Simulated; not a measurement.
**Rock-salt NaI: Born effective charge (magnitude) by level of theory**

No measured value is used here.

| level (code) | value (e) | cell (Å³/atom) |
|---|---|---|
| LDA | 1.16 | 30.66 |
| PBE | 1.21 | 34.80 |
| PBEsol | 1.18 | 32.82 |
| r²SCAN | ? | 33.71 |

**Question.** Fill in the missing entries.

**Answer.** 
- r²SCAN, value (e): 1.17

Each level is taken at its own relaxed cell. Cutoffs differ between the levels. The program's density-functional and Hartree–Fock values are scalar-relativistic unless marked +SOC, with PAW data made under PBE.
